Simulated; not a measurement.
Born–Oppenheimer molecular dynamics of BH₅OSi (8 atoms, charge 0, multiplicity 1). It starts from a rough guess of a transition structure, not a stationary point.

Computed with UKS r2SCAN-D4/6-31G.

```
ensemble                      : NVE (velocity Verlet)
time step                     : 0.5 fs
steps asked                   : 150
starting velocities drawn for : 1000 K
seed                          : 95990
```

Frames 1 fs apart, positions in Å, forces in eV/Å.

Velocities at 15 fs (Å/ps):

```
B 20.25 4.00 22.85
Si -1.48 6.10 -3.75
O -6.48 -10.85 -0.41
H -81.14 18.76 -100.71
H 7.45 9.05 -3.11
H 9.29 27.53 11.17
H -19.28 -77.50 -14.48
H 10.47 -18.55 -26.87
```

```xyz
8
Properties=species:S:1:pos:R:3:forces:R:3 time_fs=15 energy_less_start_eV=-1.350 T=2704
B -0.910 -0.431 -0.775 -0.24 -1.02 1.69
Si 0.635 0.806 0.091 -0.60 0.43 -0.49
O -0.936 -1.546 0.118 -4.30 3.38 -6.28
H -0.439 -1.923 0.739 3.75 -1.92 4.18
H -1.863 -0.408 -1.614 1.36 0.12 0.90
H 1.645 -0.286 0.252 0.52 0.06 0.03
H 1.280 2.223 -0.171 -0.43 -1.09 -0.21
H 0.063 0.957 1.475 -0.06 0.03 0.17
8
Properties=species:S:1:pos:R:3:forces:R:3 time_fs=16 energy_less_start_eV=-0.616 T=1828
B -0.890 -0.427 -0.752 -0.79 -1.14 1.14
Si 0.633 0.813 0.088 -0.76 -0.66 -0.54
O -0.944 -1.555 0.115 -9.37 8.02 -12.68
H -0.494 -1.920 0.668 9.06 -6.50 10.78
H -1.849 -0.398 -1.612 1.56 0.17 1.09
H 1.656 -0.258 0.263 0.55 -0.05 0.02
H 1.259 2.142 -0.187 -0.01 0.02 -0.43
H 0.073 0.938 1.449 -0.24 0.14 0.62
8
Properties=species:S:1:pos:R:3:forces:R:3 time_fs=17 energy_less_start_eV=-1.333 T=2685
B -0.871 -0.424 -0.727 -0.95 -0.92 0.59
Si 0.631 0.818 0.084 -1.13 -2.20 -0.41
O -0.958 -1.560 0.105 -4.64 4.03 -6.47
H -0.470 -1.973 0.691 4.40 -2.82 4.95
H -1.819 -0.387 -1.600 1.52 0.20 1.11
H 1.673 -0.231 0.275 0.53 -0.11 0.00
H 1.238 2.061 -0.207 0.64 1.57 -0.77
H 0.081 0.921 1.429 -0.37 0.25 0.99
8
Properties=species:S:1:pos:R:3:forces:R:3 time_fs=18 energy_less_start_eV=-1.536 T=2963
B -0.852 -0.423 -0.702 -0.77 -0.49 0.16
Si 0.629 0.824 0.080 -1.58 -3.78 -0.04
O -0.974 -1.563 0.091 0.30 -0.88 0.02
H -0.403 -2.053 0.763 -0.60 1.56 -1.11
H -1.776 -0.373 -1.578 1.28 0.23 0.96
H 1.695 -0.204 0.286 0.45 -0.13 -0.01
H 1.223 1.995 -0.234 1.34 3.15 -1.18
H 0.085 0.907 1.419 -0.42 0.35 1.19
8
Properties=species:S:1:pos:R:3:forces:R:3 time_fs=19 energy_less_start_eV=-1.091 T=2410
B -0.834 -0.421 -0.677 -0.38 -0.11 -0.02
Si 0.626 0.827 0.075 -1.69 -4.58 0.45
O -0.990 -1.566 0.077 1.84 -2.83 2.25
H -0.340 -2.120 0.826 -2.22 3.02 -2.97
H -1.720 -0.358 -1.547 0.82 0.25 0.62
H 1.722 -0.180 0.298 0.31 -0.10 -0.04
H 1.221 1.958 -0.273 1.68 3.91 -1.44
H 0.086 0.895 1.420 -0.37 0.44 1.15
8
Properties=species:S:1:pos:R:3:forces:R:3 time_fs=20 energy_less_start_eV=-0.846 T=2095
B -0.817 -0.420 -0.651 0.11 0.09 0.06
Si 0.623 0.830 0.071 -1.13 -4.05 0.77
O -1.005 -1.570 0.064 2.23 -3.44 2.88
H -0.297 -2.159 0.862 -2.62 3.27 -3.29
H -1.657 -0.340 -1.509 0.17 0.31 0.06
H 1.751 -0.156 0.308 0.14 -0.03 -0.06
H 1.234 1.959 -0.325 1.32 3.33 -1.30
H 0.083 0.888 1.432 -0.23 0.52 0.89
8
Properties=species:S:1:pos:R:3:forces:R:3 time_fs=21 energy_less_start_eV=-0.894 T=2153
B -0.799 -0.419 -0.626 0.56 0.09 0.30
Si 0.619 0.831 0.068 -0.10 -2.65 0.87
O -1.019 -1.577 0.053 2.45 -3.56 3.12
H -0.280 -2.167 0.867 -2.75 3.17 -3.26
H -1.592 -0.319 -1.472 -0.58 0.41 -0.66
H 1.782 -0.132 0.319 -0.03 0.06 -0.09
H 1.260 1.990 -0.389 0.50 1.90 -0.79
H 0.077 0.886 1.452 -0.04 0.59 0.50
8
Properties=species:S:1:pos:R:3:forces:R:3 time_fs=22 energy_less_start_eV=-1.084 T=2399
B -0.781 -0.418 -0.601 0.74 -0.05 0.45
Si 0.616 0.831 0.064 0.97 -1.18 0.92
O -1.032 -1.586 0.044 2.70 -3.45 3.26
H -0.288 -2.145 0.840 -2.83 2.91 -3.13
H -1.533 -0.295 -1.440 -1.19 0.54 -1.32
H 1.812 -0.108 0.329 -0.20 0.16 -0.11
H 1.291 2.040 -0.461 -0.34 0.44 -0.16
H 0.072 0.890 1.477 0.14 0.63 0.09
8
Properties=species:S:1:pos:R:3:forces:R:3 time_fs=23 energy_less_start_eV=-1.369 T=2764
B -0.762 -0.416 -0.575 0.41 -0.25 0.17
Si 0.612 0.830 0.061 1.85 -0.05 1.04
O -1.042 -1.597 0.037 2.80 -2.95 3.10
H -0.324 -2.095 0.783 -2.68 2.35 -2.68
H -1.484 -0.265 -1.421 -1.41 0.63 -1.59
H 1.841 -0.082 0.337 -0.33 0.24 -0.12
H 1.319 2.095 -0.534 -0.94 -0.62 0.35
H 0.067 0.900 1.503 0.30 0.66 -0.28
8
Properties=species:S:1:pos:R:3:forces:R:3 time_fs=24 energy_less_start_eV=-1.626 T=3082
B -0.743 -0.415 -0.549 -0.51 -0.43 -0.67
Si 0.609 0.830 0.058 2.53 0.74 1.26
O -1.051 -1.609 0.031 1.86 -1.53 1.74
H -0.385 -2.023 0.702 -1.42 0.94 -1.05
H -1.449 -0.229 -1.417 -1.15 0.60 -1.29
H 1.866 -0.054 0.344 -0.41 0.30 -0.12
H 1.337 2.143 -0.604 -1.30 -1.27 0.71
H 0.066 0.915 1.526 0.41 0.66 -0.58
8
Properties=species:S:1:pos:R:3:forces:R:3 time_fs=25 energy_less_start_eV=-1.312 T=2663
B -0.724 -0.415 -0.523 -1.74 -0.54 -1.85
Si 0.608 0.830 0.056 3.03 1.30 1.49
O -1.059 -1.623 0.027 -2.17 1.60 -2.71
H -0.458 -1.943 0.613 2.96 -2.13 3.65
H -1.425 -0.187 -1.425 -0.62 0.42 -0.61
H 1.887 -0.023 0.351 -0.45 0.33 -0.12
H 1.344 2.180 -0.668 -1.49 -1.64 0.93
H 0.068 0.938 1.544 0.48 0.65 -0.79
8
Properties=species:S:1:pos:R:3:forces:R:3 time_fs=26 energy_less_start_eV=-0.423 T=1572
B -0.707 -0.414 -0.499 -2.81 -0.53 -2.99
Si 0.607 0.830 0.054 3.37 1.71 1.68
O -1.069 -1.635 0.021 -7.48 4.41 -8.05
H -0.500 -1.883 0.559 8.54 -4.88 9.20
H -1.407 -0.142 -1.438 -0.10 0.15 0.13
H 1.905 0.011 0.356 -0.44 0.32 -0.11
H 1.336 2.201 -0.723 -1.57 -1.81 1.06
H 0.075 0.966 1.555 0.49 0.63 -0.92
```

Of the whole run (75 fs, mean temperature of the second half 1846 K): The conserved energy stayed within 3.6 meV per atom of its start (net change -1.1 meV per atom), so there is no drift, though single steps change it by up to 34 meV in the whole system, a sign of fast motions only just resolved. The kinetic energy rose, since the run started high on the potential surface and went downhill. A run of 0.075 ps of so small a system gives no equilibrium averages. The orbitals were unrestricted but ended closed-shell. Limits of this set-up: no polarisation functions.

Time of the run: 2.9 min on 1 thread of AMD EPYC 9R45 96-Core Processor (Zen 5), on a shared host, peak memory 0.16 GiB.
